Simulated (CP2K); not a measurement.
**C3H4F2 (SMILES F/C=C\CF) at GFN1-xTB**

Aim: the energy change on altering one bond length of C3H4F2 at GFN1-xTB, from 2 runs. 

The results are computed with CP2K 2026.2.

4 further runs of the same task are left out: 1 that didn't finish, 3 set aside as unsound or not needed.

## Step 1: The molecule

C3H4F2 has 9 atoms, charge 0, and is taken as a singlet. As SMILES, `F/C=C\CF`. Geometry: relaxed at PBE0-D4/def2-TZVP. This is one conformer, not always the lowest.

Bond lengths: F1–C2 1.336 Å, C2–C3 1.320 Å, C3–C4 1.485 Å, C4–F5 1.387 Å, C2–H6 1.084 Å, C3–H7 1.084 Å, C4–H8 1.095 Å, C4–H9 1.091 Å. Some angles: F1–C2–C3 122.6°, C2–C3–C4 124.9°, C3–C4–F5 109.9°, F1–C2–H6 112.2°, C3–C2–H6 125.2°, C2–C3–H7 117.2°, C4–C3–H7 117.9°, C3–C4–H8 111.0°, C3–C4–H9 111.5°, F5–C4–H8 107.0°.

## Step 2: A single-point energy at GFN1-xTB

run.inp

```
&GLOBAL
  PROJECT run
  RUN_TYPE ENERGY
  PRINT_LEVEL MEDIUM
&END GLOBAL

&FORCE_EVAL
  METHOD QUICKSTEP
  &DFT
    # Quickstep
    &QS
      METHOD XTB
      EPS_DEFAULT 1.0E-10
      &XTB
        GFN_TYPE TBLITE
        &TBLITE
          METHOD GFN1
        &END TBLITE
        CHECK_ATOMIC_CHARGES F
      &END XTB
    &END QS
    # cluster boundary conditions
    &POISSON
      PERIODIC NONE
      POISSON_SOLVER ANALYTIC
    &END POISSON
    # SCF settings
    &SCF
      SCF_GUESS ATOMIC
      EPS_SCF 1.0E-06
      MAX_SCF 150
      ADDED_MOS 4
      &DIAGONALIZATION
        ALGORITHM STANDARD
      &END DIAGONALIZATION
      &MIXING
        METHOD DIRECT_P_MIXING
        ALPHA 0.4
      &END MIXING
      &SMEAR ON
        METHOD FERMI_DIRAC
        ELECTRONIC_TEMPERATURE [K] 300
      &END SMEAR
    &END SCF
    # extra output
    &PRINT
      &MOMENTS
        PERIODIC F
        REFERENCE COM
        MAX_MOMENT 1
      &END MOMENTS
      &MO ON
        ENERGIES T
        OCCUPATION_NUMBERS T
        NDIGITS 6
        &EACH
          QS_SCF 0
        &END EACH
        ADD_LAST NUMERIC
      &END MO
      &HIRSHFELD OFF
      &END HIRSHFELD
    &END PRINT
  &END DFT
  # atoms, cell and kinds
  &SUBSYS
    &CELL
      ABC 11.4 9.9 11.9
      PERIODIC NONE
    &END CELL
    &COORD
      F     -1.771300     0.696200    -0.764200
      C     -0.756800    -0.083800    -1.148800
      C      0.269900    -0.355400    -0.364300
      C      0.439500     0.155200     1.019400
      F      1.656600     0.811400     1.133700
      H     -0.888900    -0.458700    -2.156900
      H      1.042400    -1.001300    -0.765600
      H      0.449800    -0.666700     1.742700
      H     -0.352600     0.856800     1.286900
    &END COORD
    &TOPOLOGY
      &CENTER_COORDINATES
      &END CENTER_COORDINATES
    &END TOPOLOGY
  &END SUBSYS
&END FORCE_EVAL
```

Started as:

```bash
$ OMP_NUM_THREADS=1 cp2k.psmp -i run.inp > run.out 2>&1
```

The program printed:

```text
CP2K| version string:                                       CP2K version 2026.2
 CP2K| Input file name                                                   run.inp

 GLOBAL| Basis set file name                                           BASIS_SET
 GLOBAL| Potential file name                                           POTENTIAL
 GLOBAL| Coordinate file name                                      __STD_INPUT__
 GLOBAL| Method name                                                        CP2K
 GLOBAL| Project name                                                        run
 GLOBAL| Run type                                                         ENERGY
 GLOBAL| FFT library                                                       FFTW3
 GLOBAL| Diagonalization library                                       ScaLAPACK
 GLOBAL| Global print level                                               MEDIUM
 GLOBAL| Total number of message passing processes                             1
 GLOBAL| Number of threads for this process                                    1
 GLOBAL| CPU model name                                                  UNKNOWN

 CELL| Volume [angstrom^3]:                                          1343.034000
 CELL| Vector a [angstrom]:      11.400     0.000     0.000   |a| =    11.400000
 CELL| Vector b [angstrom]:       0.000     9.900     0.000   |b| =     9.900000
 CELL| Vector c [angstrom]:       0.000     0.000    11.900   |c| =    11.900000
 CELL| Angle (b,c), alpha [degree]:                                    90.000000
 CELL| Angle (a,c), beta  [degree]:                                    90.000000
 CELL| Angle (a,b), gamma [degree]:                                    90.000000
 CELL| Numerically orthorhombic:                                             YES
 CELL| Periodicity                                                          NONE

 GENERATE|  Preliminary Number of Bonds generated:                             0
 GENERATE|  Achieved consistency in connectivity generation.

                  #####   #####        #     #   #     #       #
                 #     # #     #      #    ##### #     #   # #####  ####
                 #     # #           #       #   ###   #       #   #    #
                 #     #  #####     #        #   #  #  #   #   #   ######
                 #   # #       #   #         #   #   # #   #   #   #
                 #    #  #     #  #          #   #  #  # # #   #    #   #
                  #### #  #####  #           #   ###   ##  #   #     ###

                                   GFN1-xTB
                                 Version 0.0
                            Johann V. Pototschnig

 xTB| Parameter file                                             xTB1_parameters
 xTB| Basis expansion STO-NG                                                   6
 xTB| Basis expansion STO-NG for Hydrogen                                      4
 xTB| Repulsive pair potential accuracy                               0.1000E-09
 xTB| Repulsive enhancement factor                                      0.000000
 xTB| Halogen interaction potential                                            T
 xTB| Halogen interaction potential cutoff radius                         20.000
 xTB| Nonbonded interactions                                                   F
 xTB| vdW potential type:                                              DFTD3(BJ)
 xTB| D3 Dispersion: Parameter                                         dftd3.dat
 xTB| Huckel constants ks kp kd                        1.850     2.250     2.000
 xTB| Huckel constants ksp k2sh                                  2.080     2.850
 xTB| Mataga-Nishimoto exponent                                            2.000
 xTB| Repulsion potential exponent                                         1.500
 xTB| Coordination number scaling kcn(s) kcn(p) kc     0.006    -0.003    -0.005
 xTB| Electronegativity scaling                                           -0.007
 xTB| Halogen potential scaling kxr kx2                          1.300     0.440
 xTB| SCC mixer:                                                       AUTO
 xTB| tblite accuracy:                                                 1.000E+00
 xTB| tblite SCC mixer damping:                                            0.400
 xTB| tblite SCC mixer iterations:                                           250
 xTB| tblite SCC mixer memory:                                               250
 xTB| tblite SCC mixer solver:                                         GVD
 xTB| tblite SCC mixer omega0:                                         1.000E-02
 xTB| tblite SCC mixer min weight:                                     1.000E+00
 xTB| tblite SCC mixer max weight:                                     1.000E+05
 xTB| tblite SCC mixer weight factor:                                  1.000E-02

 ATOMIC KIND INFORMATION

  1. Atomic kind: F                                     Number of atoms:       2

     Orbital Basis Set                                                 F _STO-6G

       Number of orbital shell sets:                                           2
       Number of orbital shells:                                               2
       Number of primitive Cartesian functions:                               12
       Number of Cartesian basis functions:                                    4
       Number of spherical basis functions:                                    4
       Norm type:                                                              3

     AE Potential information for                                       Fluorine
       Gaussian exponent of the core charge distribution:               3.858025
       Electronic configuration (s p d ...):                       2   5   0   0

  2. Atomic kind: C                                     Number of atoms:       3

     Orbital Basis Set                                                 C _STO-6G

       Number of orbital shell sets:                                           2
       Number of orbital shells:                                               2
       Number of primitive Cartesian functions:                               12
       Number of Cartesian basis functions:                                    4
       Number of spherical basis functions:                                    4
       Norm type:                                                              3

     AE Potential information for                                         Carbon
       Gaussian exponent of the core charge distribution:               3.373250
       Electronic configuration (s p d ...):                       2   2   0   0

  3. Atomic kind: H                                     Number of atoms:       4

     Orbital Basis Set                                                 H _STO-7G

       Number of orbital shell sets:                                           2
       Number of orbital shells:                                               2
       Number of primitive Cartesian functions:                               11
       Number of Cartesian basis functions:                                    2
       Number of spherical basis functions:                                    2
       Norm type:                                                              3

     AE Potential information for                                       Hydrogen
       Gaussian exponent of the core charge distribution:              12.500000
       Electronic configuration (s p d ...):                       1   0   0   0

 MOLECULE KIND INFORMATION

 All atoms are their own molecule, skipping detailed information

 TOTAL NUMBERS AND MAXIMUM NUMBERS

  Total number of            - Atomic kinds:                                   3
                             - Atoms:                                          9
                             - Shell sets:                                    18
                             - Shells:                                        18
                             - Primitive Cartesian functions:                104
                             - Cartesian basis functions:                     28
                             - Spherical basis functions:                     28

  Maximum angular momentum of the orbital basis functions:                     1

 MODULE QUICKSTEP: ATOMIC COORDINATES IN ANGSTROM

   Atom Kind Element         X             Y             Z       Z(eff)     Mass
      1    1 F     9      3.986050      5.718450      5.392900   7.0000  18.9984
      2    2 C     6      5.000550      4.938450      5.008300   4.0000  12.0107
      3    2 C     6      6.027250      4.666850      5.792800   4.0000  12.0107
      4    2 C     6      6.196850      5.177450      7.176500   4.0000  12.0107
      5    1 F     9      7.413950      5.833650      7.290800   7.0000  18.9984
      6    3 H     1      4.868450      4.563550      4.000200   1.0000   1.0079
      7    3 H     1      6.799750      4.020950      5.391500   1.0000   1.0079
      8    3 H     1      6.207150      4.355550      7.899800   1.0000   1.0079
      9    3 H     1      5.404750      5.879050      7.444000   1.0000   1.0079

 SCF PARAMETERS         Density guess:                                    ATOMIC
                        --------------------------------------------------------
                        max_scf:                                             150
                        max_scf_history:                                       0
                        max_diis:                                              4
                        --------------------------------------------------------
                        eps_scf:                                        1.00E-06
                        eps_scf_history:                                0.00E+00
                        eps_diis:                                       1.00E-01
                        eps_eigval:                                     1.00E-05
                        --------------------------------------------------------
                        level_shift [a.u.]:                             0.000000
                        added MOs                                        13    0
                        --------------------------------------------------------
                        Mixing method:                           DIRECT_P_MIXING
                        --------------------------------------------------------
                        Smear method:                                FERMI_DIRAC
                        Electronic temperature [K]:                        300.0
                        Electronic temperature [a.u.]:                  9.50E-04
                        Accuracy threshold:                             1.00E-10
                        --------------------------------------------------------
                        No outer SCF

 PW_GRID| Information for grid number                                          1
 PW_GRID| Cutoff [a.u.]                                                      1.0
 PW_GRID| spherical cutoff:                                                   NO
 PW_GRID|   Bounds   1             -4       4                Points:           9
 PW_GRID|   Bounds   2             -4       4                Points:           9
 PW_GRID|   Bounds   3             -6       5                Points:          12
 PW_GRID| Volume element (a.u.^3)   9.324         Volume (a.u.^3)      9063.2428
 PW_GRID| Grid span                                                    FULLSPACE

 POISSON| Solver                                                        ANALYTIC
 POISSON| Periodicity                                                       NONE

 Extrapolation method: initial_guess

 Number of electrons:                                                         30
 Number of occupied orbitals:                                                 15
 Number of molecular orbitals:                                                28

 Number of orbital functions:                                                 28
 Number of independent orbital functions:                                     28

 SCF WAVEFUNCTION OPTIMIZATION

  Step     Update method      Time    Convergence         Total energy    Change
  ------------------------------------------------------------------------------
     1 TBLite/Diag 0.40E+00    0.0     0.40998504       -18.5852340838 -1.86E+01
     2 TBLite/Diag 0.40E+00    0.0     0.32721765       -18.7429722337 -1.58E-01
     3 TBLite/Diag 0.40E+00    0.0     0.08614822       -18.7498953781 -6.92E-03
     4 TBLite/Diag 0.40E+00    0.0     0.01268703       -18.7501208953 -2.26E-04
     5 TBLite/Diag 0.40E+00    0.0     0.00278925       -18.7501364392 -1.55E-05
     6 TBLite/Diag 0.40E+00    0.0     0.00032532       -18.7501365755 -1.36E-07
     7 TBLite/Diag 0.40E+00    0.0     0.00007310       -18.7501365792 -3.68E-09
     8 TBLite/Diag 0.40E+00    0.0     0.00002191       -18.7501365801 -9.95E-10
     9 TBLite/Diag 0.40E+00    0.0     0.00000587       -18.7501365802 -2.29E-11
    10 TBLite/Diag 0.40E+00    0.0     0.00000160       -18.7501365802 -7.82E-12
    11 TBLite/Diag 0.40E+00    0.0     0.00000007       -18.7501365802  3.55E-15

  *** SCF run converged in    11 steps ***

  Core Hamiltonian energy:                                    -18.93525330093946
  Repulsive potential energy:                                   0.14924272983346
  Electrostatic energy:                                         0.03802720360614
  Self-consistent dispersion energy:                            0.00000000000000
  Non-self consistent dispersion energy:                       -0.00215321267878
  Correction for halogen bonding:                               0.00000000000000
  Electronic entropic energy:                                  -0.00000000000000
  Fermi energy:                                                -0.30090724579147

  Total energy:                                               -18.75013658017864
  Total energy (extrapolated to T->0):                        -18.75013658017864

 MULLIKEN POPULATION ANALYSIS

  # Atom   Element   Kind        Atomic population                    Net charge
       1     F          1                 7.243686                     -0.243686
       5     F          1                 7.287765                     -0.287765
       2     C          2                 3.775054                      0.224946
       3     C          2                 4.093954                     -0.093954
       4     C          2                 3.784600                      0.215400
       6     H          3                 0.957258                      0.042742
       7     H          3                 0.940756                      0.059244
       8     H          3                 0.962361                      0.037639
       9     H          3                 0.954566                      0.045434
 # Total charge                          30.000000                     -0.000000

 TB_DIPOLE| Dipole type                                             non-periodic
 TB_DIPOLE| Ref. Point [Bohr]      10.81939696      10.07049246      11.66423877
 TB_DIPOLE| Moment [a.u.]          -0.22927495      -0.79419324      -0.29878555
 TB_DIPOLE| Moment [Debye]         -0.58275874      -2.01863768      -0.75943705
 TB_DIPOLE| Derivative [a.u.]       0.00000000       0.00000000       0.00000000

 MO| EIGENVALUES AND OCCUPATION NUMBERS
 MO|
 MO|  Index      Eigenvalue [a.u.]        Eigenvalue [eV]             Occupation
 MO|      1              -0.874667             -23.800893               2.000000
 MO|      2              -0.841940             -22.910350               2.000000
 MO|      3              -0.690830             -18.798434               2.000000
 MO|      4              -0.665828             -18.118112               2.000000
 MO|      5              -0.632222             -17.203638               2.000000
 MO|      6              -0.615209             -16.740700               2.000000
 MO|      7              -0.594356             -16.173236               2.000000
 MO|      8              -0.591141             -16.085775               2.000000
 MO|      9              -0.581241             -15.816373               2.000000
 MO|     10              -0.571798             -15.559406               2.000000
 MO|     11              -0.546015             -14.857817               2.000000
 MO|     12              -0.525672             -14.304252               2.000000
 MO|     13              -0.496121             -13.500131               2.000000
 MO|     14              -0.492335             -13.397118               2.000000
 MO|     15              -0.459435             -12.501855               2.000000
 MO|     16              -0.267981              -7.292140               0.000000
 MO|     17              -0.135074              -3.675558               0.000000
 MO|     18              -0.124102              -3.376989               0.000000
 MO|     19              -0.107838              -2.934413               0.000000
 MO|     20              -0.081524              -2.218377               0.000000
 MO|     21              -0.026418              -0.718862               0.000000
 MO|     22              -0.003157              -0.085911               0.000000
 MO|     23               0.120634               3.282623               0.000000
 MO|     24               0.213725               5.815764               0.000000
 MO|     25               0.290832               7.913933               0.000000
 MO|     26               0.332037               9.035188               0.000000
 MO|     27               0.432046              11.756560               0.000000
 MO|     28               0.582740              15.857161               0.000000
 MO| Sum:                                                              30.000000
 MO| E(Fermi):           -0.300907 a.u.         -8.188103 eV
 MO| Band gap:            0.191454 a.u.          5.209715 eV

 ENERGY| Total FORCE_EVAL ( QS ) energy [hartree]            -18.750136580178644

 MEMORY| Estimated peak process memory [MiB]                                 143

 -------------------------------------------------------------------------------
 ----                             MULTIGRID INFO                            ----
 -------------------------------------------------------------------------------
 total grid count     :          1260              cutoff [a.u.]            1.00

 -------------------------------------------------------------------------------
 -                                                                             -
 -                                T I M I N G                                  -
 -                                                                             -
 -------------------------------------------------------------------------------
 SUBROUTINE                       CALLS  ASD         SELF TIME        TOTAL TIME
                                MAXIMUM       AVERAGE  MAXIMUM  AVERAGE  MAXIMUM
 CP2K                                 1  1.0    0.002    0.002    0.020    0.020
 qs_energies                          1  2.0    0.000    0.000    0.014    0.014
 scf_env_do_scf                       1  3.0    0.000    0.000    0.011    0.011
 scf_env_do_scf_inner_loop           11  4.0    0.000    0.000    0.011    0.011
 qs_scf_new_mos                      11  5.0    0.000    0.000    0.009    0.009
 calculate_dm_sparse                 12  6.0    0.000    0.000    0.005    0.005
 cp_dbcsr_plus_fm_fm_t               12  7.0    0.000    0.000    0.005    0.005
 dbcsr_multiply_generic              12  8.0    0.000    0.000    0.004    0.004
 qs_init_subsys                       1  2.0    0.001    0.001    0.003    0.003
 copy_dbcsr_to_fm                    23  6.3    0.000    0.000    0.002    0.002
 make_m2s                            24  9.0    0.000    0.000    0.002    0.002
 dbcsr_complete_redistribute         47  8.2    0.001    0.001    0.002    0.002
 eigensolver                         12  6.0    0.000    0.000    0.002    0.002
 qs_diis_b_step                      10  6.0    0.000    0.000    0.002    0.002
 init_scf_run                         1  3.0    0.000    0.000    0.001    0.001
 -------------------------------------------------------------------------------

 -------------------------------------------------------------------------------
```

It took 0.2 s on 1 thread of Arm Neoverse V2, shared host.

[end of part 1 of 2]
